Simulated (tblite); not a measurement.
C4H9N2 (doublet state).
Geometry (GFN2-xTB, Å), atoms numbered from 1 in this order:
```xyz
15
C4H9N2 angstrom
C      2.3368   -0.0686   -0.3995
C      1.3775    0.7159    0.1751
C      0.0134    0.4564    0.2185
N     -0.8580    1.3156    0.8580
C     -0.5961   -0.7797   -0.3837
N     -2.0138   -0.8801   -0.0579
H      2.1002   -0.9967   -0.8858
H      3.3692    0.2263   -0.3880
H      1.6960    1.6413    0.6422
H     -0.5333    2.2624    0.9801
H     -1.8174    1.2177    0.5573
H     -0.5105   -0.7228   -1.4772
H     -0.0151   -1.6608   -0.0609
H     -2.1241   -1.0634    0.9349
H     -2.4294   -1.6554   -0.5622
```

Level: GFN2-xTB in tblite, geometry and Hessian alike; calculated harmonic values, unscaled, isolated species. Against measured fundamentals such values can be off by several per cent, at times by over 20. One conformer, not necessarily the lowest. Open shells enter through the occupations alone, without spin polarisation, and single modes of such species can be off by tens of per cent.

Harmonic wavenumbers (cm⁻¹): 80.6, 203.6, 213.9, 267.1, 304.0, 349.4, 418.5, 470.9, 537.1, 558.7, 673.4, 705.3, 819.2, 887.1, 932.7, 976.2, 1012.2, 1055.5, 1104.9, 1127.5, 1248.3, 1274.7, 1319.7, 1338.9, 1375.5, 1447.1, 1470.5, 1487.5, 1554.1, 1562.4, 2804.9, 2895.1, 3030.9, 3127.0, 3154.1, 3383.8, 3411.2, 3418.5, 3481.8.

A = 6246, B = 2490, C = 1817 MHz; mass 85.077 u (most abundant isotopes); point group C1, symmetry number 1; spin multiplicity 2.

**Question.** Zero-point energy?

**Answer.** Half the sum of the wavenumbers: 27742 cm⁻¹ = 331.87 kJ/mol.

**Question.** Give the ideal-gas entropy at 273.15 K and 1 bar in the rigid-rotor, harmonic-oscillator model (classical rotation).

**Answer.** Translation 162.45, rotation 111.18, vibration 61.77, spin (R ln 2) 5.76: S = 341.2 J/(mol K).

**Question.** And Cp and H(273.15 K) − H(0)?

**Answer.** Cp = 115.56 J/(mol K), of which vibrations give 82.30 (their classical limit is 39 R = 324.3); H(273.15 K) − H(0) = 19.19 kJ/mol without the zero-point energy, 10.10 from vibrations.

**Question.** Which modes carry the vibrational entropy at 273.15 K?

**Answer.** 80.6 cm⁻¹: 15.50; 203.6 cm⁻¹: 8.12; 213.9 cm⁻¹: 7.75; 267.1 cm⁻¹: 6.13; 304.0 cm⁻¹: 5.23; 349.4 cm⁻¹: 4.32 J/(mol K); the other 33 give 14.71 together.

**Question.** What must be added to the electronic energy to get the Gibbs energy at 273.15 K and 1 bar?

**Answer.** ZPE + [H(273.15 K) − H(0)] − T·S = 331.87 + 19.19 − 93.19 = 257.87 kJ/mol.

**Question.** How do the functions run with temperature in this model?

**Answer.** 
```
 T (K)  S (J/(mol K))  Cp (J/(mol K))  H − H(0) (kJ/mol)  G − H(0) (kJ/mol)  ln q(vib)
   150          285.4            74.4               7.48             -35.33       1.12
   250          331.3           107.9              16.60             -66.22       2.61
298.15          351.6           123.8              22.18             -82.66       3.39
   400          392.5           155.5              36.43            -120.58       5.13
   600          465.4           204.1              72.71            -206.54       8.65
   900          557.8           250.9             141.54            -360.49      13.80
```

q(vib) and H(0) count from the zero-point level.

**Question.** Blend soft modes into free rotors: weight 1/[1 + (100 cm⁻¹/ν̃)⁴] for the oscillator and the rest for a rotor with moment μB/(μ + B), μ = h/(8π²ν), B = 10⁻⁴⁴ kg m². What vibrational entropy results?

**Answer.** 59.79 J/(mol K) in place of 61.77, which changes −T·S at 273.15 K by +0.54 kJ/mol.

Hindered rotation and anharmonicity are outside this model. Other conformers, if any are populated, would add a mixing term that is left out. The structure is chiral; the term R ln 2 for an equal mix with its mirror image is left out.

Time: 0.33 s of wall time. Hardware: Arm Neoverse V1, one thread, on a shared host. The figure is for the frequency step alone.
